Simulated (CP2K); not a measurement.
# PM3 run of C2H4NP (SMILES CNC#P)

What is the vertical ionisation energy of C2H4NP at PM3? 

The calculation is run with CP2K 2026.2.

5 further runs of the same task are left out: 2 that didn't finish, 3 set aside as unsound or not needed.

## Step 1: The structure to begin with

C2H4NP has 8 atoms, charge 0, and is taken as a singlet. As SMILES, `CNC#P`. Geometry: relaxed at GFN2-xTB.

Bond lengths: C1–N2 1.446 Å, N2–C3 1.316 Å, C3–P4 1.560 Å, C1–H5 1.096 Å, C1–H6 1.091 Å, C1–H7 1.089 Å, N2–H8 1.012 Å. Angles: C1–N2–C3 121.4°, N2–C3–P4 176.4°, C1–N2–H8 115.8°, C3–N2–H8 117.6°, N2–C1–H5 112.2°, N2–C1–H6 109.3°, N2–C1–H7 108.8°, H5–C1–H6 108.8°, H5–C1–H7 108.6°, H6–C1–H7 109.1°.

## Step 2: Energy and forces at PM3

File calc.inp:

```
&FORCE_EVAL
  METHOD QUICKSTEP
  &DFT
    CHARGE 0
    MULTIPLICITY 1
    &QS
      METHOD PM3
      EPS_DEFAULT 1.0E-10
      &SE
        &COULOMB
          CUTOFF [angstrom] 50
          RC_RANGE [angstrom] 0
        &END COULOMB
        &EXCHANGE
          CUTOFF [angstrom] 50
          RC_RANGE [angstrom] 0
        &END EXCHANGE
      &END SE
    &END QS
    &POISSON
      PERIODIC NONE
      POISSON_SOLVER ANALYTIC
    &END POISSON
    ! self-consistent field
    &SCF
      SCF_GUESS ATOMIC
      EPS_SCF 1.0E-07
      MAX_SCF 80
      ADDED_MOS 4
      &DIAGONALIZATION
        ALGORITHM STANDARD
      &END DIAGONALIZATION
      &MIXING
        METHOD DIRECT_P_MIXING
        ALPHA 0.4
      &END MIXING
    &END SCF
    &PRINT
      &MOMENTS
        PERIODIC F
        REFERENCE COM
        MAX_MOMENT 1
      &END MOMENTS
      &MO ON
        ENERGIES T
        OCCUPATION_NUMBERS T
        NDIGITS 6
        &EACH
          QS_SCF 0
        &END EACH
        ADD_LAST NUMERIC
      &END MO
      &HIRSHFELD OFF
      &END HIRSHFELD
    &END PRINT
  &END DFT
  &SUBSYS
    ! vacuum box
    &CELL
      ABC [angstrom] 15.3 15.6 13.7
      PERIODIC NONE
    &END CELL
    &COORD
      SCALED T
      C    0.44956176   0.57430769   0.51224927
      N    0.45209641   0.48918590   0.55395584
      C    0.52134542   0.43977436   0.54466898
      P    0.60649575   0.38502500   0.53819234
      H    0.42529118   0.57407115   0.43697117
      H    0.40716438   0.61497500   0.55646314
      H    0.51540882   0.60075321   0.51257628
      H    0.39350425   0.46014808   0.56302883
    &END COORD
  &END SUBSYS
  &PRINT
    &FORCES ON
    &END FORCES
  &END PRINT
&END FORCE_EVAL
&GLOBAL
  PROJECT_NAME calc
  RUN_TYPE ENERGY_FORCE
  PRINT_LEVEL MEDIUM
&END GLOBAL
```

Command:

```bash
$ OMP_NUM_THREADS=1 cp2k.psmp -i calc.inp -o calc.out
```

The log of the run (excerpt; [...] marks lines left out):

```text
CP2K| version string:                                       CP2K version 2026.2
[...]
 GLOBAL| Method name                                                        CP2K
[...]
 GLOBAL| Run type                                                   ENERGY_FORCE
[...]
                             - Atoms:                                          8
[...]
                             - Spherical basis functions:                     20
[...]
 Number of electrons:                                                         22
[...]
     1 P_Mix/Diag. 0.40E+00    0.0     0.79677697       -15.6683537152 -1.57E+01
[...]
    27 DIIS/Diag.  0.88E-07    0.0     0.00000009       -21.3185979579 -7.11E-14
  *** SCF run converged in    27 steps ***
  Core-core repulsion energy [eV]:                           1203.35899909541422
  Core Hamiltonian energy [eV]:                              -876.17234330883616
  Two-electron integral energy [eV]:                        -1814.59041620481389
  Electronic energy [eV]:                                   -1783.46755141124299
  Total energy [eV]:                                         -580.10855231582889
  Atomic reference energy [eV]:                               582.36164388151326
  Heat of formation [kcal/mol]:                                51.95752993669612
[...]
 SE_DIPOLE| Moment [Debye]          2.86636101      -2.08537571       0.34044018
 SE_DIPOLE| Derivative [a.u.]       0.00000000       0.00000000       0.00000000
 ENERGY| Total FORCE_EVAL ( QS ) energy [hartree]            -21.318597957893218
 FORCES| Atomic forces [hartree/bohr]
 FORCES|   Atom     x               y               z               |f|
 FORCES|      1 -8.92351870E-04  1.12225241E-02 -7.63765997E-03   1.36042342E-02
 FORCES|      2 -3.43775330E-02 -8.91563280E-03  1.58879205E-02   3.89066742E-02
 FORCES|      3  8.78225107E-02 -5.80626605E-02 -9.06271026E-03   1.05670235E-01
 FORCES|      4 -6.37792293E-02  3.99244594E-02  5.19483878E-03   7.54237290E-02
 FORCES|      5 -1.30207436E-03  1.44355908E-03 -2.80681492E-03   3.41430381E-03
 FORCES|      6 -2.94481580E-03  3.64632205E-03  1.90027466E-03   5.05753382E-03
 FORCES|      7  4.70743066E-03  5.86319172E-03 -1.15894958E-03   7.60789620E-03
 FORCES|      8  1.07660630E-02  4.87823700E-03 -2.31689922E-03   1.20446391E-02
 FORCES| Sum     9.43689571E-16  6.10622664E-16  7.63278329E-17
 FORCES| Total atomic force                                       1.12660374E-15
[...]
```

It took 0.26 s on 1 thread of Arm Neoverse V1, shared host.

## Step 3: The doublet cation, same level

File calc.inp:

```
&GLOBAL
  PROJECT calc
  RUN_TYPE ENERGY_FORCE
  PRINT_LEVEL MEDIUM
&END

&FORCE_EVAL
  METHOD QS
  &DFT
    CHARGE 1
    MULTIPLICITY 2
    LSD T
    &QS
      METHOD PM3
      EPS_DEFAULT 1.0E-10
      &SE
        &COULOMB
          CUTOFF [angstrom] 50
          RC_RANGE [angstrom] 0
        &END
        &EXCHANGE
          CUTOFF [angstrom] 50
          RC_RANGE [angstrom] 0
        &END
      &END
    &END
    &POISSON
      PERIODIC NONE
      POISSON_SOLVER ANALYTIC
    &END
    &SCF
      SCF_GUESS ATOMIC
      EPS_SCF 1.0E-07
      MAX_SCF 150
      ADDED_MOS 8
      &DIAGONALIZATION
        ALGORITHM STANDARD
      &END
      &MIXING
        METHOD DIRECT_P_MIXING
        ALPHA 0.4
      &END
    &END
    &PRINT
      &MOMENTS
        PERIODIC F
        REFERENCE COM
        MAX_MOMENT 1
      &END
      &MO ON
        ENERGIES T
        OCCUPATION_NUMBERS T
        NDIGITS 6
        &EACH
          QS_SCF 0
        &END
        ADD_LAST NUMERIC
      &END
      &HIRSHFELD OFF
      &END
    &END
  &END
  &SUBSYS
    &CELL
      ABC [angstrom] 15.3 15.6 13.7
      PERIODIC NONE
    &END
    &COORD
      SCALED T
      C    0.44956176   0.57430769   0.51224927
      N    0.45209641   0.48918590   0.55395584
      C    0.52134542   0.43977436   0.54466898
      P    0.60649575   0.38502500   0.53819234
      H    0.42529118   0.57407115   0.43697117
      H    0.40716438   0.61497500   0.55646314
      H    0.51540882   0.60075321   0.51257628
      H    0.39350425   0.46014808   0.56302883
    &END
  &END
  &PRINT
    &FORCES ON
    &END
  &END
&END
```

Command:

```bash
$ OMP_NUM_THREADS=1 cp2k.psmp calc.inp > calc.out
```

The log of the run (excerpt; [...] marks lines left out):

```text
CP2K| version string:                                       CP2K version 2026.2
[...]
 GLOBAL| Method name                                                        CP2K
[...]
 GLOBAL| Run type                                                   ENERGY_FORCE
[...]
                             - Atoms:                                          8
[...]
                             - Spherical basis functions:                     20
[...]
 Number of electrons:                                                         11
[...]
     1 P_Mix/Diag. 0.40E+00    0.0     0.50347017       -15.2619804842 -1.53E+01
[...]
    35 DIIS/Diag.  0.67E-07    0.0     0.00000006       -21.0457904411 -7.82E-14
  *** SCF run converged in    35 steps ***
  Core-core repulsion energy [eV]:                           1203.35899909541422
  Core Hamiltonian energy [eV]:                              -844.70868370791675
  Two-electron integral energy [eV]:                        -1862.67079528864224
  Electronic energy [eV]:                                   -1776.04408135223798
  Total energy [eV]:                                         -572.68508225682376
  Atomic reference energy [eV]:                               582.36164388151326
  Heat of formation [kcal/mol]:                               223.14682987435103
[...]
 ENERGY| Total FORCE_EVAL ( QS ) energy [hartree]            -21.045790441078342
 FORCES| Atomic forces [hartree/bohr]
 FORCES|   Atom     x               y               z               |f|
 FORCES|      1  1.98104769E-03  5.94618742E-03  6.39511146E-03   8.95428085E-03
 FORCES|      2 -2.54253896E-02 -2.33351865E-02 -1.62550934E-02   3.81472073E-02
 FORCES|      3  7.19596653E-02 -4.16759130E-02  3.12152585E-03   8.32154978E-02
 FORCES|      4 -6.09427376E-02  3.67992149E-02  4.13945920E-03   7.13115321E-02
 FORCES|      5 -2.37563021E-03 -2.34194443E-04 -4.09161291E-03   4.73706260E-03
 FORCES|      6 -4.27377505E-03  6.18919116E-03  2.01535284E-03   7.78671223E-03
 FORCES|      7  5.76500525E-03  7.98683603E-03 -2.15453099E-03   1.00829975E-02
 FORCES|      8  1.33118142E-02  8.32386439E-03  6.82978793E-03   1.71212476E-02
 FORCES| Sum     4.71844785E-16 -1.11022302E-15  5.30825384E-16
 FORCES| Total atomic force                                       1.31795609E-15
[...]
```

Run time: 0.3 s. Hardware: 1 thread of Arm Neoverse V1, shared host.

## Step 4: Summary of results

At PM3:

| quantity | value |
| --- | --- |
| singlet C2H4NP: total energy | -21.31860 Eh |
| singlet C2H4NP: dipole moment | 3.56 D |
| singlet C2H4NP: HOMO energy | -7.91 eV |
| singlet C2H4NP: LUMO energy | -0.54 eV |
| singlet C2H4NP: HOMO–LUMO gap | 7.37 eV |
| singlet C2H4NP: heat of formation at this unrelaxed shape | 52.0 kcal/mol |
| singlet C2H4NP: largest force on an atom | 5.434 eV/Å |
| doublet cation: total energy | -21.04579 Eh |
| doublet cation: HOMO energy (highest over α and β) | -13.75 eV |
| doublet cation: LUMO energy (lowest over α and β) | -6.98 eV |
| doublet cation: heat of formation at this unrelaxed shape | 223.1 kcal/mol |
| doublet cation: largest force on an atom | 4.279 eV/Å |
| vertical ionisation energy (to the doublet cation) | 7.423 eV |

In words: Removing an electron at fixed nuclei costs 7.42 eV (171 kcal/mol). The largest force (singlet C2H4NP) is 5.43 eV/Å: the shape isn't a stationary point for this species at this level.
